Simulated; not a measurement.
# H₉O₄+: geometry at several levels, part 2 of 2

The task, for H₉O₄+: geometry at several levels. Charge +1.

Gaussian bases. The steps go on from the part before.

### 4 Relaxation, B3LYP-D4/def2-TZVPP

Contents of input.yaml:

```yaml
crystal:
  periodic: [false, false, false]
  atoms:
    - { symbol: O, position_ang: [-0.63141946, -0.84929578, 2.18494465] }
    - { symbol: O, position_ang: [2.32709656, 0.52490728, -0.44848849] }
    - { symbol: O, position_ang: [-1.72039922, 0.82676515, -1.50076473] }
    - { symbol: O, position_ang: [0.02513771, -0.53935407, -0.2528401] }
    - { symbol: H, position_ang: [-0.80671078, -1.76044018, 2.49106167] }
    - { symbol: H, position_ang: [-0.17489244, -0.41084127, 2.92869364] }
    - { symbol: H, position_ang: [3.03342704, -0.00512043, -0.86657609] }
    - { symbol: H, position_ang: [2.47627002, 1.4403489, -0.75456436] }
    - { symbol: H, position_ang: [-2.16337745, 0.40295044, -2.26162086] }
    - { symbol: H, position_ang: [-2.41494509, 1.35135626, -1.057876] }
    - { symbol: H, position_ang: [0.94456352, -0.07740251, -0.37247882] }
    - { symbol: H, position_ang: [-0.71905395, 0.00746749, -0.72210131] }
    - { symbol: H, position_ang: [-0.19222646, -0.65866126, 0.75294081] }
total_charge: 1
basis:
  gaussian: { orbitals: def2-TZVPP }
hamiltonian:
  xc: { name: B3LYP }
  dispersion: d4
relax:
  f_tol: 0.004
  max_steps: 150
```

On the command line:

```bash
$ dft run input.yaml --threads 4 --pin off --max-ram 10240MiB --backend cpu --events-out ev --progress --plain --runs-dir out
```

Output:

```text
Warning: RAYON_NUM_THREADS=4 ignored (pool sized by the plan → 4); use --threads N
The last accepted step is kept in <dir> (removed where the run ends without a failure and the disk answers)
Engine: dft, x86_64-unknown-linux-gnu
Functional definition: B3LYP
  parameter a0 = 0.2
  parameter ax = 0.72
  parameter ac = 0.81
  exchange = (1 - a0 - ax)*slater_x + ax*b88_x + a0*exact_x
  correlation = (1 - ac)*vwn_rpa_c + ac*lyp_c
1135 factors; their error is unknown
mean field evaluation 1: about -8308.8990 eV, gradient 1.3e2 eV
mean field evaluation 2: about -8274.0037 eV, gradient 1.9e2 eV
mean field evaluation 4: about -8333.7948 eV, gradient 1.1e1 eV
mean field evaluation 8: about -8333.9572 eV, gradient 8.7e-3 eV
mean field evaluation 16: about -8333.9697 eV, gradient 3.9e-5 eV
mean field -8333.96970327 eV, -306.2677376275 hartree, gradient 3.9e-5 eV, S^2 0.000000; 0 other end points of the search recorded, 0 dependent functions left out
the calculation of the forces begins
reference -8333.96996084 eV, -306.2677470930 hartree; 20, 20 occupied and 230, 230 virtual orbitals, 1135 factors
relax step   1: F+E_penalty+E_count = -8334.10674588 eV  Δ(F+E_penalty+E_count) = +0.000e0 eV  max|allowed force component| = 9.130e-1 eV/Å  Δτ_max = 0.0000 Å  (28 SCF iters, accepted)
these checks for a lower state are left out or cut short: starts, cluster_reference, orbital_swaps, neighbouring_geometries, increment
1135 factors; their error is unknown
mean field -8334.01126428 eV, -306.2692649666 hartree, gradient 4.4e-6 eV, S^2 0.000000; 0 other end points of the search recorded, 0 dependent functions left out
the calculation of the forces begins
reference -8334.01152025 eV, -306.2692743735 hartree; 20, 20 occupied and 230, 230 virtual orbitals, 1135 factors
relax step   2: F+E_penalty+E_count = -8334.14814929 eV  Δ(F+E_penalty+E_count) = -4.140e-2 eV  max|allowed force component| = 4.001e-1 eV/Å  Δτ_max = 0.0209 Å  (31 SCF iters, accepted)
these checks for a lower state are left out or cut short: starts, cluster_reference, orbital_swaps, neighbouring_geometries, increment
1135 factors; their error is unknown
mean field -8334.03658716 eV, -306.2701955651 hartree, gradient 8.8e-6 eV, S^2 0.000000; 0 other end points of the search recorded, 0 dependent functions left out
the calculation of the forces begins
reference -8334.03684390 eV, -306.2702050002 hartree; 20, 20 occupied and 230, 230 virtual orbitals, 1135 factors
relax step   3: F+E_penalty+E_count = -8334.17152311 eV  Δ(F+E_penalty+E_count) = -2.337e-2 eV  max|allowed force component| = 1.656e-2 eV/Å  Δτ_max = 0.0712 Å  (30 SCF iters, accepted)
these checks for a lower state are left out or cut short: starts, cluster_reference, orbital_swaps, neighbouring_geometries, increment
1135 factors; their error is unknown
mean field evaluation 32: about -8333.9838 eV, gradient 4.1e0 eV
mean field -8334.03839934 eV, -306.2702621617 hartree, gradient 4.0e-6 eV, S^2 0.000000; 0 other end points of the search recorded, 0 dependent functions left out
the calculation of the forces begins
reference -8334.03865651 eV, -306.2702716126 hartree; 20, 20 occupied and 230, 230 virtual orbitals, 1135 factors
relax step   4: F+E_penalty+E_count = -8334.17302951 eV  Δ(F+E_penalty+E_count) = -1.506e-3 eV  max|allowed force component| = 2.271e-2 eV/Å  Δτ_max = 0.0444 Å  (30 SCF iters, accepted)
these checks for a lower state are left out or cut short: starts, cluster_reference, orbital_swaps, neighbouring_geometries, increment
1135 factors; their error is unknown
mean field -8334.03762137 eV, -306.2702335717 hartree, gradient 1.0e-5 eV, S^2 0.000000; 0 other end points of the search recorded, 0 dependent functions left out
the calculation of the forces begins
reference -8334.03787922 eV, -306.2702430476 hartree; 20, 20 occupied and 230, 230 virtual orbitals, 1135 factors
relax step   5: F+E_penalty+E_count = -8334.17134845 eV  Δ(F+E_penalty+E_count) = +1.681e-3 eV  max|allowed force component| = 2.595e-1 eV/Å  Δτ_max = 0.0899 Å  (30 SCF iters, rejected (line search))
these checks for a lower state are left out or cut short: starts, cluster_reference, orbital_swaps, neighbouring_geometries, increment
1135 factors; their error is unknown
mean field -8334.03926621 eV, -306.2702940186 hartree, gradient 2.6e-5 eV, S^2 0.000000; 0 other end points of the search recorded, 0 dependent functions left out
the calculation of the forces begins
reference -8334.03952367 eV, -306.2703034799 hartree; 20, 20 occupied and 230, 230 virtual orbitals, 1135 factors
relax step   6: F+E_penalty+E_count = -8334.17363170 eV  Δ(F+E_penalty+E_count) = -6.022e-4 eV  max|allowed force component| = 5.430e-3 eV/Å  Δτ_max = 0.0267 Å  (29 SCF iters, accepted)
these checks for a lower state are left out or cut short: starts, cluster_reference, orbital_swaps, neighbouring_geometries, increment
1135 factors; their error is unknown
mean field -8334.03962689 eV, -306.2703072732 hartree, gradient 4.8e-6 eV, S^2 0.000000; 0 other end points of the search recorded, 0 dependent functions left out
the calculation of the forces begins
reference -8334.03988449 eV, -306.2703167401 hartree; 20, 20 occupied and 230, 230 virtual orbitals, 1135 factors
relax step   7: F+E_penalty+E_count = -8334.17367200 eV  Δ(F+E_penalty+E_count) = -4.030e-5 eV  max|allowed force component| = 7.795e-2 eV/Å  Δτ_max = 0.0531 Å  (31 SCF iters, accepted)
these checks for a lower state are left out or cut short: starts, cluster_reference, orbital_swaps, neighbouring_geometries, increment
1135 factors; their error is unknown
mean field evaluation 64: about -8334.0400 eV, gradient 6.7e-3 eV
mean field -8334.03996564 eV, -306.2703197223 hartree, gradient 2.5e-5 eV, S^2 0.000000; 0 other end points of the search recorded, 0 dependent functions left out
the calculation of the forces begins
reference -8334.04022295 eV, -306.2703291782 hartree; 20, 20 occupied and 230, 230 virtual orbitals, 1135 factors
relax step   8: F+E_penalty+E_count = -8334.17408405 eV  Δ(F+E_penalty+E_count) = -4.121e-4 eV  max|allowed force component| = 1.363e-2 eV/Å  Δτ_max = 0.0108 Å  (30 SCF iters, accepted)
these checks for a lower state are left out or cut short: starts, cluster_reference, orbital_swaps, neighbouring_geometries, increment
1135 factors; their error is unknown
mean field -8334.04001716 eV, -306.2703216155 hartree, gradient 2.5e-5 eV, S^2 0.000000; 0 other end points of the search recorded, 0 dependent functions left out
the calculation of the forces begins
reference -8334.04027437 eV, -306.2703310677 hartree; 20, 20 occupied and 230, 230 virtual orbitals, 1135 factors
relax step   9: F+E_penalty+E_count = -8334.17412235 eV  Δ(F+E_penalty+E_count) = -3.830e-5 eV  max|allowed force component| = 1.694e-3 eV/Å  Δτ_max = 0.0073 Å  (31 SCF iters, accepted)
these checks for a lower state are left out or cut short: starts, cluster_reference, orbital_swaps, neighbouring_geometries, increment
1135 factors; their error is unknown
mean field -8334.04010143 eV, -306.2703247122 hartree, gradient 2.5e-5 eV, S^2 0.000000; 0 other end points of the search recorded, 0 dependent functions left out
the calculation of the forces begins
reference -8334.04035848 eV, -306.2703341585 hartree; 20, 20 occupied and 230, 230 virtual orbitals, 1135 factors
relax step  10: F+E_penalty+E_count = -8334.17415447 eV  Δ(F+E_penalty+E_count) = -3.212e-5 eV  max|allowed force component| = 7.729e-3 eV/Å  Δτ_max = 0.0150 Å  (31 SCF iters, accepted)
these checks for a lower state are left out or cut short: starts, cluster_reference, orbital_swaps, neighbouring_geometries, increment
1135 factors; their error is unknown
mean field -8334.04011938 eV, -306.2703253719 hartree, gradient 2.5e-5 eV, S^2 0.000000; 0 other end points of the search recorded, 0 dependent functions left out
the calculation of the forces begins
reference -8334.04037636 eV, -306.2703348156 hartree; 20, 20 occupied and 230, 230 virtual orbitals, 1135 factors
relax step  11: F+E_penalty+E_count = -8334.17416126 eV  Δ(F+E_penalty+E_count) = -6.792e-6 eV  max|allowed force component| = 3.604e-3 eV/Å  Δτ_max = 0.0052 Å  (31 SCF iters, accepted)
1135 factors; their error is unknown
mean field evaluation 96: about -8274.4985 eV, gradient 1.9e2 eV
mean field -8334.04011938 eV, -306.2703253719 hartree, gradient 2.4e-5 eV, S^2 0.000000; 1 other end points of the search recorded, 0 dependent functions left out
the calculation of the forces begins
reference -8334.04037636 eV, -306.2703348156 hartree; 20, 20 occupied and 230, 230 virtual orbitals, 1135 factors
Total energy: -8334.17441824 eV, -306.2752607639 hartree
Atom 0 at    -0.577015    -0.947799     2.236513 Å, force     0.000090    -0.002149     0.001742 eV/Å
Atom 1 at     2.380579     0.501569    -0.557926 Å, force     0.002230    -0.000394    -0.001650 eV/Å
Atom 2 at    -1.819449     0.759301    -1.531502 Å, force    -0.002141    -0.000631    -0.001617 eV/Å
Atom 3 at     0.018476    -0.398138    -0.186359 Å, force    -0.000006     0.000015     0.000004 eV/Å
Atom 4 at    -0.713354    -1.860004     2.513161 Å, force     0.000547     0.003604    -0.000677 eV/Å
Atom 5 at    -0.358313    -0.440274     3.024498 Å, force    -0.000591    -0.001452    -0.001739 eV/Å
Atom 6 at     3.045410    -0.034809    -1.002380 Å, force    -0.002336     0.002396     0.001667 eV/Å
Atom 7 at     2.652013     1.421015    -0.643234 Å, force    -0.000424    -0.002392     0.000104 eV/Å
Atom 8 at    -2.257887     0.302433    -2.256956 Å, force     0.001381     0.002017     0.002762 eV/Å
Atom 9 at    -2.410077     1.459811    -1.236922 Å, force     0.001285    -0.001773    -0.000951 eV/Å
Atom 10 at     0.936868    -0.001486    -0.345679 Å, force     0.001590     0.000664    -0.000624 eV/Å
Atom 11 at    -0.727326     0.076836    -0.680671 Å, force    -0.001550     0.000615    -0.000786 eV/Å
Atom 12 at    -0.186456    -0.585776     0.787788 Å, force    -0.000074    -0.000520     0.001764 eV/Å
Dipole moment:    -0.007084     0.150186     0.070392 e Å
```

It took 2.3 min on 4 threads of AMD EPYC (Zen 3), shared host; peak memory 0.55 GiB.

Step by step:

```csv
step,energy from step 1 (eV),largest force component (eV/Å)
1,0.0000,0.9130
2,-0.0414,0.4001
3,-0.0648,0.0166
4,-0.0663,0.0227
5,-0.0646,0.2596
6,-0.0669,0.0054
7,-0.0669,0.0780
8,-0.0673,0.0136
9,-0.0674,0.0017
10,-0.0674,0.0077
11,-0.0674,0.0036
```

Step 1 is the start. Step 5 was tried and not accepted.

Before: Bond lengths: O1–H5 0.977 Å, O1–H6 0.977 Å, O2–H7 0.977 Å, O2–H8 0.977 Å, O3–H9 0.977 Å, O3–H10 0.977 Å, O4–H11 1.036 Å, O4–H12 1.036 Å, O4–H13 1.036 Å. Angles: H5–O1–H6 105.3°, H7–O2–H8 105.3°, H9–O3–H10 105.3°, H11–O4–H12 110.5°, H11–O4–H13 110.5°, H12–O4–H13 110.5°.

After: Bond lengths: O1–H5 0.963 Å, O1–H6 0.962 Å, O2–H7 0.963 Å, O2–H8 0.962 Å, O3–H9 0.963 Å, O3–H10 0.962 Å, O4–H11 1.013 Å, O4–H12 1.013 Å, O4–H13 1.013 Å. Angles: H5–O1–H6 107.2°, H7–O2–H8 107.2°, H9–O3–H10 107.2°, H11–O4–H12 114.0°, H11–O4–H13 114.0°, H12–O4–H13 114.0°.

### 5 Geometries side by side

| level | O1–H5 (Å) | O1–H6 (Å) | rotational constants (MHz) | CPU time |
| --- | --- | --- | --- | --- |
| r2SCAN-D4/def2-TZVPP | 0.9627 | 0.9622 | 2775.4, 2775.1, 1451.6 | 3.6 min |
| B3LYP-D4/def2-TZVPP | 0.9629 | 0.9625 | 2716.1, 2715.7, 1413.5 | 4.7 min |

Constants are for the commonest isotopes at the equilibrium geometry; times are CPU times of the relaxations.

### 6 Summary of results

What follows sums up all 2 parts.

| quantity | value |
| --- | --- |
| O1–H5 at B3LYP-D4/def2-TZVPP | 0.963 Å |
| O1–H6 at B3LYP-D4/def2-TZVPP | 0.962 Å |

In words: The O1–H5 distance agrees within 0.002 Å over the levels.
